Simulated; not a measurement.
Input file for the program:

Input:
```yaml
crystal:
  lattice:
    - [3.74788549, 0.0, 0.0]
    - [0.0, 3.74788549, 0.0]
    - [0.0, 0.0, 8.4250492816]
  atoms:
    - { symbol: Lu, position: [0.0, 0.5, 0.3686751425] }
    - { symbol: Lu, position: [0.5, 0.0, 0.6313248575] }
    - { symbol: Br, position: [0.5, 0.0, 0.1739670464] }
    - { symbol: Br, position: [0.0, 0.5, 0.8260329536] }
    - { symbol: O, position: [0.0, 0.0, 0.5] }
    - { symbol: O, position: [0.5, 0.5, 0.5] }
kpoints:
  mp_grid: { grid: [7, 7, 4] }
hamiltonian:
  xc: r2scan
  dispersion: d4
  pseudopotentials: { kind: paw }
scf:
  occupations: { method: gaussian, width: 0.01 }
relax:
  f_tol: 0.01
  max_steps: 60
  cell: { stress_tol: 0.015 }
output: { eigenvalues: true }
```

Output (shortened):

```
Pseudopotential: Lu, paw, valence charge 25
Pseudopotential: Br, paw, valence charge 7
Pseudopotential: O, paw, valence charge 6
Functional definition: r2SCAN
Crystal: 6 atoms, lattice volume = 118.344 Å³
Basis set: ecut = 500 eV, 3015 PW (Γ), exchange–correlation on 120×120×256 points (64 copies of the dense FFT grid, shifted against one another)
Bands: 46, of which v1, the nominal top of the filled ones, is band 38 counted from 1 (37 counted from 0)
Symmetry: 16 space group operations
Space group: P4/nmm (ITA 129), of the structure as read, at distance tolerance 4.9e-5 Å
k-points: 30 of 196
SCF iter   1: F=—  HF=-36224.392198 eV  |F-HF|=—  |Δ(HF+E_count)|=         —  Δρ=8.01e-3  dr2=5.74e-2  dr2_τ=1.91e-1  ethr=1.77e-3  ⟨swp⟩=5.2  Hψ=5823  notcnv=0
preconditioner: auto → Resta (q_TF=auto, 2.534 Å⁻¹)
SCF iter   2: F=—  HF=-36224.483349 eV  |F-HF|=—  |Δ(HF+E_count)|=   9.12e-2  Δρ=5.61e-3  dr2=2.67e-2  dr2_τ=6.11e-3  ethr=7.56e-5  ⟨swp⟩=3.9  Hψ=3165  notcnv=0  defer=84
SCF iter   3: F=—  HF=-36224.465270 eV  |F-HF|=—  |Δ(HF+E_count)|=   1.81e-2  Δρ=3.21e-3  dr2=8.20e-3  dr2_τ=6.93e-4  ethr=3.51e-5  ⟨swp⟩=3.6  Hψ=2765  notcnv=0  defer=84
SCF iter   4: F=—  HF=-36224.465307 eV  |F-HF|=—  |Δ(HF+E_count)|=   3.70e-5  Δρ=5.71e-4  dr2=3.04e-4  dr2_τ=3.96e-5  ethr=1.08e-5  ⟨swp⟩=4.0  Hψ=3034  notcnv=0  defer=84
SCF iter   5: F=—  HF=-36224.465349 eV  |F-HF|=—  |Δ(HF+E_count)|=   4.27e-5  Δρ=1.50e-4  dr2=3.28e-5  dr2_τ=1.57e-6  ethr=4.00e-7  ⟨swp⟩=2.4  Hψ=2117  notcnv=0  defer=84
SCF iter   6: F=—  HF=-36224.465356 eV  |F-HF|=—  |Δ(HF+E_count)|=   6.90e-6  Δρ=9.61e-5  dr2=1.16e-5  dr2_τ=9.47e-7  ethr=4.31e-8  ⟨swp⟩=2.0  Hψ=2352  notcnv=0  defer=84
SCF iter   7: F=—  HF=-36224.465355 eV  |F-HF|=—  |Δ(HF+E_count)|=   1.68e-6  Δρ=1.64e-5  dr2=2.35e-7  dr2_τ=4.64e-8  ethr=1.53e-8  ⟨swp⟩=2.0  Hψ=2196  notcnv=0  defer=84
SCF iter   8: F=-36224.465355 eV  HF=-36224.465355 eV  |F-HF|=6.19e-9  |Δ(HF+E_count)|=   1.12e-7  Δρ=4.44e-6  dr2=2.90e-8  dr2_τ=2.07e-9  ethr=1.32e-10  ⟨swp⟩=11.1  Hψ=7277  notcnv=0
SCF 1 converged in 8 iterations: F = -36224.465355 eV  dr2 = 2.90e-8
relax step   1: F+E_penalty+E_count = -36224.46535478 eV  Δ(F+E_penalty+E_count) = +0.000e0 eV  max|allowed force component| = 9.089e-3 eV/Å  Δτ_max = 0.0000 Å  P = +0.014 GPa  Ω = 118.344 Å³  (8 SCF iters, dr2 threshold 1.00e-7 eV, accepted)
Crystal: 6 atoms, lattice volume = 118.455 Å³
Basis set: ecut = 500 eV, 3031 PW (Γ), exchange–correlation on 120×120×256 points (64 copies of the dense FFT grid, shifted against one another)
iter 1 solved again at ethr=1.12e-7 eV; its pass at ethr=3.10e-3 eV (dr2=8.54e-5 eV) is discarded
SCF iter   1: F=—  HF=-36224.465129 eV  |F-HF|=—  |Δ(HF+E_count)|=         —  Δρ=2.82e-4  dr2=8.04e-5  dr2_τ=4.46e-4  ethr=1.12e-7  ⟨swp⟩=2.9  Hψ=6277  notcnv=0
preconditioner: auto → Resta (q_TF=auto, 2.534 Å⁻¹)
SCF iter   2: F=—  HF=-36224.465338 eV  |F-HF|=—  |Δ(HF+E_count)|=   2.09e-4  Δρ=1.30e-4  dr2=1.72e-5  dr2_τ=9.78e-7  ethr=1.06e-7  ⟨swp⟩=2.0  Hψ=2760  notcnv=0
SCF iter   3: F=—  HF=-36224.465332 eV  |F-HF|=—  |Δ(HF+E_count)|=   5.94e-6  Δρ=5.05e-5  dr2=2.05e-6  dr2_τ=1.78e-7  ethr=2.26e-8  ⟨swp⟩=2.0  Hψ=2593  notcnv=0
SCF iter   4: F=—  HF=-36224.465332 eV  |F-HF|=—  |Δ(HF+E_count)|=   7.08e-8  Δρ=2.24e-5  dr2=5.97e-7  dr2_τ=9.43e-8  ethr=2.70e-9  ⟨swp⟩=2.0  Hψ=2520  notcnv=0
SCF iter   5: F=—  HF=-36224.465332 eV  |F-HF|=—  |Δ(HF+E_count)|=   1.19e-7  Δρ=8.86e-6  dr2=4.87e-8  dr2_τ=6.72e-9  ethr=7.86e-10  ⟨swp⟩=2.0  Hψ=2460  notcnv=0
SCF iter   6: F=—  HF=-36224.465332 eV  |F-HF|=—  |Δ(HF+E_count)|=   3.83e-9  Δρ=4.47e-6  dr2=1.67e-8  dr2_τ=1.99e-9  ethr=6.41e-11  ⟨swp⟩=2.0  Hψ=2520  notcnv=0
SCF iter   7: F=—  HF=-36224.465332 eV  |F-HF|=—  |Δ(HF+E_count)|=   2.50e-9  Δρ=2.00e-6  dr2=3.92e-9  dr2_τ=6.84e-10  ethr=2.20e-11  ⟨swp⟩=2.0  Hψ=2496  notcnv=0
SCF iter   8: F=-36224.465332 eV  HF=-36224.465332 eV  |F-HF|=7.28e-11  |Δ(HF+E_count)|=   1.48e-9  Δρ=4.62e-7  dr2=2.49e-10  dr2_τ=1.99e-11  ethr=3.07e-12  ⟨swp⟩=5.0  Hψ=5978  notcnv=0
SCF 2 converged in 8 iterations: F = -36224.465332 eV  dr2 = 2.49e-10
relax step   2: F+E_penalty+E_count = -36224.46533211 eV  Δ(F+E_penalty+E_count) = +2.268e-5 eV  max|allowed force component| = 6.691e-3 eV/Å  Δτ_max = 0.0015 Å  P = -0.001 GPa  Ω = 118.455 Å³  energy of the carried Pulay correction = -3.872e-5 eV  (8 SCF …
Crystal: 6 atoms, lattice volume = 118.517 Å³
Basis set: ecut = 500 eV, 3039 PW (Γ), exchange–correlation on 120×120×256 points (64 copies of the dense FFT grid, shifted against one another)
iter 1 solved again at ethr=2.09e-8 eV; its pass at ethr=3.10e-3 eV (dr2=1.59e-5 eV) is discarded
SCF iter   1: F=—  HF=-36224.465267 eV  |F-HF|=—  |Δ(HF+E_count)|=         —  Δρ=9.97e-5  dr2=1.54e-5  dr2_τ=1.17e-4  ethr=2.09e-8  ⟨swp⟩=3.0  Hψ=6488  notcnv=0
preconditioner: auto → Resta (q_TF=auto, 2.534 Å⁻¹)
SCF iter   2: F=—  HF=-36224.465320 eV  |F-HF|=—  |Δ(HF+E_count)|=   5.32e-5  Δρ=5.10e-5  dr2=3.97e-6  dr2_τ=1.12e-7  ethr=2.03e-8  ⟨swp⟩=2.0  Hψ=2636  notcnv=0
SCF iter   3: F=—  HF=-36224.465319 eV  |F-HF|=—  |Δ(HF+E_count)|=   1.46e-6  Δρ=2.14e-5  dr2=4.93e-7  dr2_τ=4.59e-8  ethr=5.22e-9  ⟨swp⟩=2.0  Hψ=2393  notcnv=0
SCF iter   4: F=—  HF=-36224.465319 eV  |F-HF|=—  |Δ(HF+E_count)|=   4.63e-9  Δρ=1.15e-5  dr2=1.30e-7  dr2_τ=1.90e-8  ethr=6.48e-10  ⟨swp⟩=2.0  Hψ=2520  notcnv=0
SCF iter   5: F=—  HF=-36224.465319 eV  |F-HF|=—  |Δ(HF+E_count)|=   1.54e-8  Δρ=4.73e-6  dr2=3.05e-8  dr2_τ=3.56e-9  ethr=1.71e-10  ⟨swp⟩=2.0  Hψ=2460  notcnv=0
SCF iter   6: F=—  HF=-36224.465319 eV  |F-HF|=—  |Δ(HF+E_count)|=   2.64e-9  Δρ=2.08e-6  dr2=4.79e-9  dr2_τ=7.60e-10  ethr=4.02e-11  ⟨swp⟩=2.0  Hψ=2280  notcnv=0
SCF iter   7: F=—  HF=-36224.465319 eV  |F-HF|=—  |Δ(HF+E_count)|=   1.81e-9  Δρ=8.15e-7  dr2=7.42e-10  dr2_τ=4.35e-11  ethr=6.31e-12  ⟨swp⟩=2.0  Hψ=2266  notcnv=0
SCF iter   8: F=—  HF=-36224.465319 eV  |F-HF|=—  |Δ(HF+E_count)|=  5.17e-10  Δρ=1.50e-7  dr2=2.49e-11  dr2_τ=1.36e-12  ethr=1.00e-12  ⟨swp⟩=2.0  Hψ=2207  notcnv=0
SCF iter   9: F=-36224.465319 eV  HF=-36224.465319 eV  |F-HF|=1.46e-11  |Δ(HF+E_count)|=  5.09e-11  Δρ=4.40e-8  dr2=1.56e-12  dr2_τ=1.50e-13  ethr=1.00e-12  ⟨swp⟩=6.8  Hψ=7380  notcnv=0
SCF 3 converged in 9 iterations: F = -36224.465319 eV  dr2 = 1.56e-12
relax step   3: F+E_penalty+E_count = -36224.46531855 eV  Δ(F+E_penalty+E_count) = +1.356e-5 eV  max|allowed force component| = 1.745e-3 eV/Å  Δτ_max = 0.0021 Å  P = -0.001 GPa  Ω = 118.517 Å³  energy of the carried Pulay correction = -5.980e-5 eV  (9 SCF iters, accepted)
Crystal: 6 atoms, lattice volume = 118.517 Å³
iter 1 solved again at ethr=1.07e-8 eV; its pass at ethr=3.10e-3 eV (dr2=8.15e-6 eV) is discarded
SCF iter   1: F=—  HF=-36224.465371 eV  |F-HF|=—  |Δ(HF+E_count)|=         —  Δρ=2.68e-5  dr2=1.64e-8  dr2_τ=9.30e-9  ethr=1.07e-8  ⟨swp⟩=4.0  Hψ=11356  notcnv=0
preconditioner: auto → Resta (q_TF=auto, 2.534 Å⁻¹)
SCF iter   2: F=—  HF=-36224.465374 eV  |F-HF|=—  |Δ(HF+E_count)|=   3.31e-6  Δρ=1.35e-5  dr2=4.24e-9  dr2_τ=9.47e-8  ethr=2.15e-11  ⟨swp⟩=3.0  Hψ=2961  notcnv=0
SCF iter   3: F=—  HF=-36224.465375 eV  |F-HF|=—  |Δ(HF+E_count)|=   9.66e-7  Δρ=1.15e-6  dr2=8.22e-10  dr2_τ=3.43e-10  ethr=5.58e-12  ⟨swp⟩=2.0  Hψ=2460  notcnv=0
SCF iter   4: F=—  HF=-36224.465375 eV  |F-HF|=—  |Δ(HF+E_count)|=   1.99e-9  Δρ=2.57e-7  dr2=3.98e-11  dr2_τ=1.09e-11  ethr=1.08e-12  ⟨swp⟩=2.0  Hψ=2276  notcnv=0
SCF iter   5: F=—  HF=-36224.465375 eV  |F-HF|=—  |Δ(HF+E_count)|=  6.55e-11  Δρ=7.75e-8  dr2=5.03e-12  dr2_τ=5.30e-13  ethr=1.00e-12  ⟨swp⟩=7.0  Hψ=7897  notcnv=0
SCF iter   6: F=-36224.465375 eV  HF=-36224.465375 eV  |F-HF|=2.18e-11  |Δ(HF+E_count)|=  4.37e-11  Δρ=3.33e-8  dr2=1.00e-12  dr2_τ=2.21e-13  ethr=1.00e-12  ⟨swp⟩=6.0  Hψ=6680  notcnv=0
SCF 4 converged in 6 iterations: F = -36224.465375 eV  dr2 = 1.00e-12
relax step   4: F+E_penalty+E_count = -36224.46537498 eV  Δ(F+E_penalty+E_count) = -5.643e-5 eV  max|allowed force component| = 1.750e-3 eV/Å  Δτ_max = 0.0000 Å  P = -0.001 GPa  Ω = 118.517 Å³  stress off target by 1.45e-2 GPa  SCF on the basis re-selected at …
basis re-selected at this cell: Δ(F+E_penalty+E_count) = -5.643e-5 eV, ΔP =  0.000 GPa vs the last step
the relaxation is at rest under the 16 symmetry operations that the run kept from its start: a minimum is not shown …
SCF converged after 6 iterations
Stability not checked: this state was not tested for a lower state beside it, because too few of the mixer's solves of this state at the end of the SCF gave a …
Free energy (F): -36224.465375 eV
Harris-Foulkes:  -36224.465375 eV  (|F-HF|=2.18e-11)
Internal energy: -36224.465375 eV  (E = F + TS)
E sigma→0 (E₀):  -36224.465375 eV
Fermi energy:    10.156325 eV
--- Per-component energies (eV) ---
  E_band       = -173.086085
  E_kinetic    = 1465.111069
  E_local      = -21802.691718  (includes V_loc(G=0)·N_el)
  E_nonlocal   = 1376.362452
  E_hartree    = 9565.567113
  E_xc         = -1082.404538
  E_vxc        = -1031.034054  (∫ρ·V_xc dr)
  E_paw        = -19627.717569  (= ΣΔE_a)
  E_vpaw       = 631.296189  (= ΣTr[D̂ρ^β])
  E_aug_tail   = 0.001988  (compensation charges beyond the density's cutoff)
  E_vtau       = 56.733881  (kinetic-family band-sum trace: ∫τ·v_τ [+ j·A + Jᵃ·Aᵃ] dr)
  E_ewald      = -6119.162643
  E_disp       = -0.506305  (pairwise vdW)
  E_core_change = 0.974777  (= ΣΔE_core)
  E_smearing   =  0.000000  (= −TS)
  E_closure    =  0.000000  (closes the sum)
  Σ components = -36224.465375   (vs F -36224.465375, Δ=0.00e0)
  [band-id]    e_kinetic+e_local+e_nonlocal+2·e_hartree+e_vxc+e_vpaw+e_augmentation_tail+e_vtau = -173.085968   (vs E_band -173.086085, Δ=1.17e-4)
--- Forces (eV/Å), atoms counted from 1 ---
  atom   1  Lu     0.00000000     0.00000000    -0.00175048
  atom   2  Lu     0.00000000     0.00000000     0.00175048
  atom   3  Br     0.00000000     0.00000000    -0.00131299
  atom   4  Br     0.00000000     0.00000000     0.00131299
  atom   5  O      0.00000000     0.00000000     0.00000000
  atom   6  O      0.00000000     0.00000000     0.00000000
  max |Σ_I F_I| component: 2.80e-17 eV/Å
--- Stress (GPa, compression-positive) ---
       -0.008832       0.000000       0.000000
        0.000000      -0.008832       0.000000
        0.000000       0.000000       0.014517
  P = ⅓ Tr σ = -0.0010 GPa (-0.010 kbar)
--- Band table (eV; the first three rows and the last of 30) ---
  k-point 0: bands = ["-47.5260", "-47.4987", "-18.1084", "-17.6248", "-17.6248", "-17.6105", "-17.4586", "-17.4586", "-9.9506", "-9.4754", "-6.2096", "-6.0633", "3.5157", "4.1401", "4.1401", "4.6695", "5.1336", "5.1336", "5.1716", "5.4118", "5.4119", …
  k-point 1: bands = ["-47.5260", "-47.4987", "-18.1084", "-17.6248", "-17.6248", "-17.6105", "-17.4586", "-17.4586", "-9.9498", "-9.4753", "-6.2542", "-6.0172", "3.4150", "4.1402", "4.1402", "4.6694", "5.1318", "5.1318", "5.2632", "5.3945", "5.4118", …
  k-point 2: bands = ["-47.5260", "-47.4987", "-18.1083", "-17.6248", "-17.6248", "-17.6106", "-17.4586", "-17.4586", "-9.9490", "-9.4753", "-6.2859", "-5.9842", "3.3283", "4.1404", "4.1404", "4.6693", "5.1301", "5.1301", "5.3321", "5.3670", "5.4118", …
  k-point 29: bands = ["-47.5044", "-47.5031", "-18.1172", "-18.0966", "-17.7270", "-17.7130", "-17.5564", "-17.5549", "-9.0619", "-9.0377", "-5.7239", "-5.7131", "3.3678", "3.4799", "4.8136", "4.8520", "5.0782", "5.1109", "5.1539", "5.1796", "5.3411", …
--- Relaxed structure (3 steps of the walk, 3 accepted, 1 SCFs on fresh bases) ---
  F+E_penalty+E_count = -36224.46537498 eV   max|allowed force component| = 1.750e-3 eV/Å   (the final SCF, on the basis selected at the relaxed cell)
  cell:  # Å, volume = 118.5166 Å³
    - [3.7481657158126116, 0.0, 0.0]
    - [0.0, 3.7481657158126116, 0.0]
    - [0.0, 0.0, 8.436095533945952]
  atoms:
    - { symbol: Lu, position: [0.0, 0.5, 0.3689074476388166] }
    - { symbol: Lu, position: [0.5, 0.0, 0.6310925523611836] }
    - { symbol: Br, position: [0.5, 0.0, 0.174300903907037] }
    - { symbol: Br, position: [0.0, 0.5, 0.825699096092963] }
    - { symbol: O, position: [0.0, 0.0, 0.5000000000000001] }
    - { symbol: O, position: [0.5, 0.5, 0.5000000000000001] }
```

Cost: around 90 core-seconds (rough) on shared cores.

A phase with this formula and space group has been measured at room temperature (as given in COD 2214421: Acta Crystallographica Section E 63, i156 (2007)). The cell was relaxed with r²SCAN+D4 under the symmetry of its start; its stability against distortions is not shown here. Scalar-relativistic: spin–orbit coupling is off unless named, which matters more the heavier the elements.

Potentials: the later of the program's two PAW sets.

The program is a plane-wave DFT code.
